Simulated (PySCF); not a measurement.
Gas-phase reaction: AlCH₃ + C₃H₈O (1-propanol) + 2 C₄H₁₀ (n-butane) → Al(CH₃)₂OH + 2 CH₃C(CH₃)₂CH₃

Method: PySCF energies plus ideal-gas RRHO corrections (1 bar). † marks an energy on the PBE0/def2-TZVP geometry and frequencies. CCSD(T) freezes the core. All species are closed-shell singlets. AlCH₃, Al(CH₃)₂OH: computed as isolated molecules; such fragments, hydroxides, amides, oligomers or adducts are transient or little studied in the gas. CCSD(T) isn't extrapolated to the basis-set limit.

CCSD(T)/def2-SVP† gives ΔH°(298 K) = -349 kJ.

Task: What do PBE0/def2-SVP†, PBE/def2-TZVP†, ωB97X-V/def2-TZVP† give?

Result: PBE0/def2-SVP†: -338 kJ; PBE/def2-TZVP†: -340 kJ; ωB97X-V/def2-TZVP†: -377 kJ. For scale, ΔH°(298 K) is -349 kJ at this level, -373 kJ at ωB97M-V/def2-TZVP†, and runs from -410 to -303 kJ over the 17 levels computed.
